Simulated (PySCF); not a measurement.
Dipole moment and polarisability of `C#CCCN`

Compound: C4H7N.
Geometry (PBE0-D3(BJ)/def2-SVP, Å), atoms numbered from 1 in this order:
```xyz
12
C4H7N angstrom
C      2.1724   -1.0008   -0.5512
C      1.4240   -0.1730   -0.0791
C      0.4918    0.8015    0.4758
C     -0.9545    0.5454    0.0513
N     -1.4167   -0.7202    0.5754
H      2.8452   -1.7279   -0.9666
H      0.5481    0.7670    1.5767
H      0.7983    1.8138    0.1641
H     -1.5779    1.3530    0.4700
H     -1.0116    0.6424   -1.0540
H     -2.3674   -0.9097    0.2677
H     -0.8363   -1.4742    0.2093
```

Level: wB97X-D/def2-SVPD (PySCF), static field, nuclei fixed, core orbitals frozen in the response. The polarisability tensor in these axes (au):

```
x   63.04 -7.90 -5.59
y   -7.90 57.46  4.33
z   -5.59  4.33 49.16
```

**Question.** Diagonalise the tensor; give its mean and Δα, where Δα² is half the sum of the squared differences of the eigenvalues.

**Answer.** Principal values 46.85, 51.89 and 70.93 au; mean 56.55 au = 8.38 Å³ = 9.32 × 10⁻⁴⁰ C²·m²/J; Δα = 22.00 au (39 % of the mean).

**Question.** What is the dipole moment, and where does it point?

**Answer.** (-0.62, 0.34, -1.03) D, 1.25 D in size, pointing from the negative to the positive side. Measured along this direction, the outermost atoms are H7 at the negative end and H10 at the positive end.

**Question.** What are the principal values of the traceless quadrupole moment, Θ = ½Σq(3rr − r²1), about the centre of nuclear charge?

**Answer.** -7.49, 1.64, 5.85 D·Å. The values depend on the origin, since the dipole doesn't vanish. The electronic extent ⟨r²⟩ about the same centre is 482 bohr², a root-mean-square distance of 1.89 Å for the 38 electrons.

**Question.** What depolarisation ratio follows for Rayleigh scattering of linearly polarised light, taking the static tensor?

**Answer.** ρ = 3Δα²/(45ᾱ² + 4Δα²) = 1451.6/(143921 + 1935.4) = 0.00995.

**Question.** Sum over states: ᾱ = Σ f/ω², ω in Eh. What share falls to these 10 lowest TDDFT singlets (eV, f)? 6.57, 0.0000; 6.70, 0.0064; 6.86, 0.0018; 6.88, 0.0028; 7.62, 0.0045; 7.73, 0.0442; 7.78, 0.0435; 7.94, 0.0170; 8.27, 0.0156; 8.27, 0.0578.

**Answer.** They add up to 2.31 au, 4.1 % of the 56.55 au; the largest single term is 0.63 au, from the state at 8.27 eV. Terms in order: 0.00, 0.10, 0.03, 0.04, 0.06, 0.55, 0.53, 0.20, 0.17, 0.63 au. Higher excitations give the rest. The strengths listed sum to 0.194.

Isolated species at its PBE0-D3(BJ)/def2-SVP geometry (one conformer only).

The run behind these numbers computed excited states and ΔSCF ions as well. The run took 2.2 min wall on an Intel Xeon Platinum 8488C with one thread, shared host, and the process peaked at 0.68 GiB of memory.

wB97X-D is run here without its empirical dispersion term; that term would change no orbital, density or response property at a fixed geometry.
